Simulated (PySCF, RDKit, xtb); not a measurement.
**BH2SF: a search for the lowest isomer**

Given the formula BH2SF and nothing else, which arrangement of the atoms is the most stable in the gas at 298.15 K, and what are its properties?

The funnel: GFN2-xTB relaxations, single points with a density functional, relaxations at PBE0-D3(BJ)/def2-SVP, harmonic vibrations (at GFN2-xTB), and a last energy at a higher level. All values are calculated.

1 further run of the same task is left out (it didn't finish).

### 1 Candidates

A program enumerates the bonding patterns with one Lewis structure each (two rings at most, one unusual centre or charged pair), with their diastereomers. O–O, O–halogen and N–halogen bonds and N–N–N chains are not drawn. That gives 3 candidates.

| label | SMILES | spin |
| --- | --- | --- |
| c316 | FBS | singlet |
| c672 | BSF | singlet |
| c803 | B=[SH]F | singlet |

Candidates are built by distance geometry, with a force field where one applies, in up to four conformers (letters a to d). 10 starts with atoms placed at random are added, to find patterns that the rules miss.

### 2 Cheap relaxation of all starts

All 13 starts are relaxed the same way. One of them, c897 (atoms placed at random), in full:

File start.xyz:

```xyz
5
c897
B     -1.192910    -0.173160    -0.131690
F      0.211830    -0.061190     0.968560
S      1.184670    -1.056540    -0.920170
H      1.372160     0.279820    -0.405750
H     -1.546120     0.894380    -0.991240
```

Run with:

```
$ xtb start.xyz --gfn 2 --opt
```

The log of the run, cut to the lines that bear on the results:

```text
* xtb version 6.7.1
[...]
          :  # basis functions                  20          :
[...]
          :  # electrons                        18          :
[...]
          :  Hamiltonian                  GFN2-xTB          :
[...]
          :  net charge                          0          :
          :  unpaired electrons                  0          :
[...]
   *** convergence criteria satisfied after 18 iterations ***
[...]
   *** GEOMETRY OPTIMIZATION CONVERGED AFTER 24 ITERATIONS ***
[...]
   *** convergence criteria satisfied after 3 iterations ***
[...]
         ::                     SUMMARY                     ::
         :::::::::::::::::::::::::::::::::::::::::::::::::::::
         :: total energy             -10.299650081732 Eh    ::
         :: gradient norm              0.000672656357 Eh/a0 ::
         :: HOMO-LUMO gap              4.524524282544 eV    ::
         ::.................................................::
         :: SCC energy               -10.348498070161 Eh    ::
         :: -> isotropic ES            0.041170959643 Eh    ::
         :: -> anisotropic ES         -0.000296338755 Eh    ::
         :: -> anisotropic XC         -0.001608592184 Eh    ::
         :: -> dispersion             -0.001684742006 Eh    ::
         :: repulsion energy           0.048847988430 Eh    ::
         :: add. restraining           0.000000000000 Eh    ::
         :: total charge              -0.000000000000 e     ::
         :::::::::::::::::::::::::::::::::::::::::::::::::::::
[...]
         9        2.0000           -0.4190482             -11.4029 (HOMO)
        10                         -0.2527750              -6.8784 (LUMO)
[...]
          | TOTAL ENERGY              -10.299650081732 Eh   |
          | GRADIENT NORM               0.000672656357 Eh/α |
          | HOMO-LUMO GAP               4.524524282544 eV   |
           -------------------------------------------------
[...]
```

### 3 Distinct minima at GFN2-xTB

13 of the 13 relaxations converged; the search merged 5 into others by its test of bonds and energy. 8 distinct structures remain:

| label | start | SMILES after | spin | energy (kcal/mol) | note |
| --- | --- | --- | --- | --- | --- |
| c097 | random | FBS | singlet | 0.0 |  |
| c587 | random and drawn | FBS | singlet | 1.4 |  |
| c161 | random | FB=S.[H][H] | singlet | 32.9 | fell apart |
| c672a | drawn | BSF | singlet | 38.4 |  |
| c199 | random | B=S.F | singlet | 47.3 | fell apart |
| c423 | random | [B][F].[SH2] ‡ | singlet | 89.7 | fell apart |
| c588 | random | [B][F].[SH2] ‡ | singlet | 91.1 | fell apart |
| c803a | drawn | [BH][SH][F] ‡ | singlet | 104.7 |  |

‡ marks the bonded skeleton alone, with all bonds drawn single: no Lewis structure was assigned that passes a check against the bond lengths.

### 4 Single points on the low minima

A choice of the minima (the low ones first, few conformers of a pattern, up to a cap) and the lowest that fell apart get a single point at r2SCAN-D4/def2-SVP on the tight-binding geometry, and one at HF/STO-3G for comparison. Some singlets are also tried as triplets at the same geometry (label ending in t). The first, c097:

File job.py:

```python
# FBS
from pyscf import gto, dft

mol = gto.Mole()
mol.atom = '''
B    0.501210   0.353050  -0.723336
F    0.782372  -0.915531  -0.497926
S    0.490399   1.496463   0.629118
H    0.259521   0.699155  -1.812451
H    0.813188   0.627852   1.582175
'''
mol.spin = 0
mol.verbose = 3
mol.basis = 'def2-svp'
mol.charge = 0
mol.max_memory = 3720
mol.build()

calc0 = dft.RKS(mol, xc='r2scan')
calc0 = calc0.density_fit(auxbasis='def2-universal-jkfit')
calc0.grids.level = 3
calc0.disp = 'd4'
calc0.max_cycle = 100
calc0.conv_tol = 1e-09
calc0.kernel()
if not calc0.converged:
    calc0 = calc0.newton().run(calc0.mo_coeff, calc0.mo_occ)

etot = calc0.e_tot
print(f'total energy: {etot:.8f} hartree')
```

Run with:

```
$ OMP_NUM_THREADS=2 python job.py
```

The log of the run:

```text
converged SCF energy = -523.855447201999
total energy: -523.85544720 hartree
```

Run time: 3.9 s. Hardware: 2 threads of Intel Xeon Platinum 8259CL at 2.50GHz (Skylake/Cascade Lake), shared host; peak memory 0.29 GiB.

Relative energies in kcal/mol, each column from its lowest structure that stays in one piece:

| label | SMILES | spin | GFN2-xTB | HF/STO-3G | r2SCAN-D4/def2-SVP |
| --- | --- | --- | --- | --- | --- |
| c097 | FBS | singlet | 0.0 | 0.0 | 0.0 |
| c587 | FBS | singlet | 1.4 | 0.4 | 0.3 |
| c161 | FB=S.[H][H] | singlet | 32.9 | 42.8 | 24.0 |
| c672a | BSF | singlet | 38.4 | 61.2 | 68.4 |
| c803a | [BH][SH][F] ‡ | singlet | 104.7 | 247.6 | 134.2 |
| c097t | FBS | triplet | – | – | 134.3 |
| c672at | BSF | triplet | – | – | 159.5 |

‡ marks the bonded skeleton alone, with all bonds drawn single: no Lewis structure was assigned that passes a check against the bond lengths.

### 5 A second relaxation of flagged starts

The search flagged some starts as rearranged, broken or without a Lewis structure after GFN2-xTB; these are relaxed at r2SCAN-D4/def2-SVP instead (label ending in r). For c803ar the bonds had in fact survived in a start of the same pattern, so nothing was lost. The first, c803ar:

File start.xyz:

```xyz
5

B     -1.837820     0.050995    -0.751303
F     -1.260735     2.271500     0.965803
S     -0.759244     0.906518     0.120747
H     -2.769598    -0.253790    -1.262689
H      0.469556     1.224435    -0.530300
```

File job.py:

```python
# B=[SH]F
from pyscf import gto, dft
from pyscf.geomopt.geometric_solver import kernel as optimise

system = gto.M(
    atom='start.xyz',
    max_memory=3720,
    spin=0,
    basis='def2-svp',
    verbose=3,
)

mf = dft.RKS(system)
mf.xc = 'r2scan'
mf = mf.density_fit(auxbasis='def2-universal-jkfit')
mf.conv_tol = 1e-09
mf.grids.level = 3
mf.disp = 'd4'
mf.max_cycle = 100
converged, mol_eq = optimise(mf, maxsteps=120, convergence_set='GAU')
print('converged:', converged)
print(mol_eq.tostring())

mf.reset(mol_eq)
system = mol_eq
mf.kernel()
if not mf.converged:
    mf = mf.newton().run(mf.mo_coeff, mf.mo_occ)
e_final = mf.e_tot
print('E(%s) = %.9f' % ('R2SCAN', e_final))
```

Run with:

```
$ OMP_NUM_THREADS=2 python job.py
```

The log of the run:

```text
#|     Arguments passed to driver run_optimizer():      |#
convergence_set           GAU
maxiter                   120
----------------------------------------------------------
Custom engine selected.
Bonds will be generated from interatomic distances less than 1.20 times sum of covalent radii
15 internal coordinates being used (instead of 15 Cartesians)
Internal coordinate system (atoms numbered from 1):
Distance 1-3
Distance 1-4
Distance 2-3
Distance 3-5
Angle 3-1-4
Angle 1-3-2
Angle 1-3-5
Angle 2-3-5
Dihedral 4-1-3-2
Dihedral 4-1-3-5
Translation-X 1-5
Translation-Y 1-5
Translation-Z 1-5
Rotation-A 1-5
Rotation-B 1-5
Rotation-C 1-5
> ===== Optimization Info: ====
> Job type: Energy minimization
> Maximum number of optimization cycles: 120
> Initial / maximum trust radius (Angstrom): 0.100 / 0.300
> Convergence Criteria:
> Will converge when all 5 criteria are reached:
>  |Delta-E| < 1.00e-06
>  RMS-Grad  < 3.00e-04
>  Max-Grad  < 4.50e-04
>  RMS-Disp  < 1.20e-03
>  Max-Disp  < 1.80e-03
> === End Optimization Info ===

Geometry optimization cycle 1
Cartesian coordinates (Angstrom)
 Atom        New coordinates             dX        dY        dZ
   B  -1.837820   0.050995  -0.751303    0.000000  0.000000  0.000000
   F  -1.260735   2.271500   0.965803    0.000000  0.000000  0.000000
   S  -0.759244   0.906518   0.120747    0.000000 -0.000000  0.000000
   H  -2.769598  -0.253790  -1.262689    0.000000  0.000000  0.000000
   H   0.469556   1.224435  -0.530300    0.000000  0.000000  0.000000

WARN: Mole.unit (angstrom) is changed to Bohr

converged SCF energy = -523.6177178346
--------------- DFRKS_Scanner gradients ---------------
         x                y                z
0 B    -0.0572725821    -0.0080328657     0.0050728510
1 F    -0.0062347311    -0.0459486788    -0.0206413114
2 S    -0.0174272298     0.0395328406     0.0154763208
3 H     0.0464273566     0.0162664970     0.0141940681
4 H     0.0342474056    -0.0012359144    -0.0145994471
----------------------------------------------
cycle 1: E = -523.617717835  dE = -523.618  norm(grad) = 0.109826
Step    0 : Gradient = 4.912e-02/5.806e-02 (rms/max) Energy = -523.6177178346
Hessian Eigenvalues: 2.30000e-02 5.00000e-02 5.00000e-02 ... 3.30572e-01 3.81599e-01 4.58890e-01

Geometry optimization cycle 2
Cartesian coordinates (Angstrom)
 Atom        New coordinates             dX        dY        dZ
   B  -1.808862   0.014973  -0.765731    0.028958 -0.036022 -0.014428
   F  -1.141633   2.351609   1.002480    0.119102  0.080109  0.036677
   S  -0.775540   0.880947   0.162398   -0.016296 -0.025571  0.041651
   H  -2.779453  -0.299804  -1.334291   -0.009855 -0.046014 -0.071602
   H   0.352370   1.241355  -0.513553   -0.117186  0.016920  0.016747
converged SCF energy = -523.63627927049
--------------- DFRKS_Scanner gradients ---------------
         x                y                z
0 B    -0.0196954536     0.0012353139     0.0201566644
1 F    -0.0072673734    -0.0262614467    -0.0087765097
2 S     0.0032669054     0.0244035611    -0.0043243439
3 H     0.0128100106     0.0046053635    -0.0037597729
4 H     0.0107394987    -0.0034703026    -0.0035592906
----------------------------------------------
cycle 2: E = -523.63627927  dE = -0.0185614  norm(grad) = 0.0507901
Step    1 : Displace = 9.853e-02/1.477e-01 (rms/max) Trust = 1.000e-01 (=) Grad = 2.271e-02/2.863e-02 (rms/max) E (change) = -523.6362792705 (-1.856e-02) Quality = 1.119
Hessian Eigenvalues: 2.28361e-02 4.99841e-02 5.00000e-02 ... 3.40992e-01 3.78180e-01 4.60963e-01

[... 8 lines left out ...]
converged SCF energy = -523.647565335918
[... 20 lines left out ...]
converged SCF energy = -523.649979830324
[... 20 lines left out ...]
converged SCF energy = -523.650746529258
[... 20 lines left out ...]
converged SCF energy = -523.651095807915
[... 20 lines left out ...]
converged SCF energy = -523.651323141661
[... 20 lines left out ...]
converged SCF energy = -523.651443255736
[... 20 lines left out ...]
converged SCF energy = -523.651501706829
[... 20 lines left out ...]
converged SCF energy = -523.651519210077
[... 20 lines left out ...]
converged SCF energy = -523.651526671017
[... 20 lines left out ...]
converged SCF energy = -523.651524815107
[... 20 lines left out ...]
converged SCF energy = -523.651525779478
[... 20 lines left out ...]
converged SCF energy = -523.651532317636
[... 20 lines left out ...]
converged SCF energy = -523.651536202832
[... 12 lines left out ...]
Geometry optimization cycle 16
Cartesian coordinates (Angstrom)
 Atom        New coordinates             dX        dY        dZ
   B  -1.785551  -0.226808  -0.867864    0.000080 -0.000620  0.000467
   F  -0.957878   2.240861   1.330986   -0.002466 -0.001961  0.000119
   S  -1.029645   0.723711   0.305061    0.000726 -0.002460  0.000824
   H  -2.863670  -0.564459  -1.256938   -0.001251  0.001120  0.001840
   H   0.185444   1.022943  -0.185254    0.000563 -0.000423  0.001774
converged SCF energy = -523.651539086393
--------------- DFRKS_Scanner gradients ---------------
         x                y                z
0 B    -0.0000997606    -0.0000139407    -0.0001090828
1 F     0.0001331193     0.0001394632     0.0000920206
2 S    -0.0000948315     0.0003465141    -0.0001378064
3 H     0.0001981078    -0.0000847546    -0.0000376851
4 H     0.0000467077    -0.0000514544    -0.0002003628
----------------------------------------------
cycle 16: E = -523.651539086  dE = -2.88356e-06  norm(grad) = 0.000555486
Step   15 : Displace = 1.822e-03/2.469e-03 (rms/max) Trust = 1.800e-03 (=) Grad = 2.484e-04/3.848e-04 (rms/max) E (change) = -523.6515390864 (-2.884e-06) Quality = 0.584
Hessian Eigenvalues: 8.42746e-04 9.65641e-03 2.78432e-02 ... 2.50408e-01 3.59380e-01 4.99053e-01

Geometry optimization cycle 17
Cartesian coordinates (Angstrom)
 Atom        New coordinates             dX        dY        dZ
   B  -1.785669  -0.227572  -0.867207   -0.000117 -0.000764  0.000656
   F  -0.960205   2.238785   1.331407   -0.002327 -0.002076  0.000420
   S  -1.029104   0.721197   0.306275    0.000541 -0.002515  0.001215
   H  -2.864851  -0.563530  -1.255271   -0.001181  0.000929  0.001667
   H   0.185759   1.022363  -0.183358    0.000315 -0.000580  0.001896
converged SCF energy = -523.651540851373
--------------- DFRKS_Scanner gradients ---------------
         x                y                z
0 B     0.0000240705     0.0000741264    -0.0000304265
1 F     0.0001161811     0.0001466706     0.0000790258
2 S    -0.0001019310     0.0002324780    -0.0002565735
3 H     0.0001037100    -0.0000922130    -0.0000314929
4 H     0.0000416222    -0.0000299884    -0.0001539451
----------------------------------------------
cycle 17: E = -523.651540851  dE = -1.76498e-06  norm(grad) = 0.00047445
Step   16 : Displace = 1.622e-03/2.217e-03 (rms/max) Trust = 1.800e-03 (=) Grad = 2.122e-04/3.609e-04 (rms/max) E (change) = -523.6515408514 (-1.765e-06) Quality = 0.418
Hessian Eigenvalues: 8.26899e-04 9.07194e-03 2.52066e-02 ... 2.50093e-01 3.62210e-01 5.23241e-01

Geometry optimization cycle 18
Cartesian coordinates (Angstrom)
 Atom        New coordinates             dX        dY        dZ
   B  -1.786051  -0.228800  -0.866006   -0.000382 -0.001228  0.001202
   F  -0.963148   2.235917   1.332550   -0.002943 -0.002868  0.001143
   S  -1.028726   0.717758   0.308465    0.000378 -0.003439  0.002190
   H  -2.866252  -0.562602  -1.253336   -0.001401  0.000928  0.001935
   H   0.185743   1.021230  -0.180724   -0.000016 -0.001133  0.002634
converged SCF energy = -523.651542099374
--------------- DFRKS_Scanner gradients ---------------
         x                y                z
0 B     0.0000893926     0.0001274821     0.0000055991
1 F     0.0000953935     0.0001493807     0.0000626326
2 S    -0.0000878222     0.0001447428    -0.0003406288
3 H     0.0000433319    -0.0000885300    -0.0000126837
4 H     0.0000436237    -0.0000070977    -0.0001088809
----------------------------------------------
cycle 18: E = -523.651542099  dE = -1.248e-06  norm(grad) = 0.00047748
Step   17 : Displace = 1.829e-03/2.499e-03 (rms/max) Trust = 1.800e-03 (=) Grad = 2.135e-04/3.804e-04 (rms/max) E (change) = -523.6515420994 (-1.248e-06) Quality = 0.246
Hessian Eigenvalues: 7.99646e-04 8.09014e-03 2.23387e-02 ... 2.50048e-01 3.63620e-01 5.31945e-01

Geometry optimization cycle 19
Cartesian coordinates (Angstrom)
 Atom        New coordinates             dX        dY        dZ
   B  -1.786226  -0.229271  -0.865514   -0.000176 -0.000471  0.000492
   F  -0.964146   2.234854   1.333040   -0.000998 -0.001063  0.000490
   S  -1.028644   0.716530   0.309398    0.000082 -0.001227  0.000933
   H  -2.866716  -0.562304  -1.252700   -0.000464  0.000298  0.000636
   H   0.185650   1.020779  -0.179769   -0.000092 -0.000451  0.000954
converged SCF energy = -523.65154235497
--------------- DFRKS_Scanner gradients ---------------
         x                y                z
0 B     0.0000763316     0.0001230718    -0.0000103855
1 F     0.0000898781     0.0001447758     0.0000533015
2 S    -0.0000746974     0.0001389459    -0.0003366770
3 H     0.0000425657    -0.0000843323    -0.0000027706
4 H     0.0000498705     0.0000020550    -0.0000975230
----------------------------------------------
cycle 19: E = -523.651542355  dE = -2.55595e-07  norm(grad) = 0.000460577
Step   18 : Displace = 6.035e-04/8.286e-04 (rms/max) Trust = 9.002e-04 (-) Grad = 2.060e-04/3.718e-04 (rms/max) E (change) = -523.6515423550 (-2.556e-07) Quality = 0.144
Hessian Eigenvalues: 7.99646e-04 8.09014e-03 2.23387e-02 ... 2.50048e-01 3.63620e-01 5.31945e-01
Converged! =D

converged: True
B          -1.78622647       -0.22927082       -0.86551353
F          -0.96414631        2.23485416        1.33303955
S          -1.02864372        0.71653008        0.30939804
H          -2.86671554       -0.56230364       -1.25269962
H           0.18565026        1.02077857       -0.17976923
converged SCF energy = -523.651542355519
E(R2SCAN) = -523.651542356
```

Run time: 59 s. Hardware: 2 threads of Intel Xeon Platinum 8259CL at 2.50GHz (Skylake/Cascade Lake), shared host; peak memory 0.58 GiB.

Energies at r2SCAN-D4/def2-SVP after that relaxation, from the lowest structure of the screen (which was not relaxed at this level):

| label | SMILES | spin | energy (kcal/mol) |
| --- | --- | --- | --- |
| c803ar | B=[SH]F | singlet | 128.0 |

[end of part 1 of 3]
